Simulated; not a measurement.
Mulliken charges of C2H3NO3, SMILES `N#COC(O)O` from ωB97M-V/def2-TZVPP (PBE0-D4/def2-TZVP geometry).

```json
{"atom": "N1", "x (Å)": "1.850", "y (Å)": "-1.525", "z (Å)": "1.270", "charge (e)": "-0.128"}
{"atom": "C2", "x (Å)": "1.220", "y (Å)": "-1.197", "z (Å)": "0.357", "charge (e)": "0.057"}
{"atom": "O3", "x (Å)": "0.502", "y (Å)": "-0.804", "z (Å)": "-0.623", "charge (e)": "-0.226"}
{"atom": "C4", "x (Å)": "-0.175", "y (Å)": "0.519", "z (Å)": "-0.352", "charge (e)": "0.263"}
{"atom": "O5", "x (Å)": "-0.969", "y (Å)": "0.763", "z (Å)": "-1.399", "charge (e)": "-0.261"}
{"atom": "O6", "x (Å)": "-0.892", "y (Å)": "0.424", "z (Å)": "0.798", "charge (e)": "-0.267"}
{"atom": "H7", "x (Å)": "0.641", "y (Å)": "1.246", "z (Å)": "-0.325", "charge (e)": "0.149"}
{"atom": "H8", "x (Å)": "-1.782", "y (Å)": "0.250", "z (Å)": "-1.295", "charge (e)": "0.204"}
{"atom": "H9", "x (Å)": "-0.307", "y (Å)": "0.277", "z (Å)": "1.552", "charge (e)": "0.208"}
```

Task: By hand: the dipole of these point charges (1 e Å = 4.8032 D).

Result: Σ q r = (-0.168, 0.427, 0.068) e Å, of length 0.464 e Å = 2.23 D.

Task: How does the dipole of the full density compare? (Estimate.)

Result: the program gave: (-0.481, 0.409, -0.172) e Å, 3.14 D; the point charges give 0.71 times that, at 37° from its direction.

Point charges leave out the atoms' own dipoles, such as those of lone pairs, and Mulliken's split depends on the basis, so the two needn't agree.

Wall times of runs on this molecule (9 atoms): PBE0-D4/def2-TZVPP single point, 1.6 s; B97M-V/def2-TZVPP single point, 3.6 s; wB97M-V/def2-TZVPP single point, 4.9 s; PBE0-D4/def2-TZVP relaxation, 19 s; PBE0-D4/def2-TZVP vibrational analysis, 86 s. They ran on 4 threads (processor not recorded). The program was a development build.
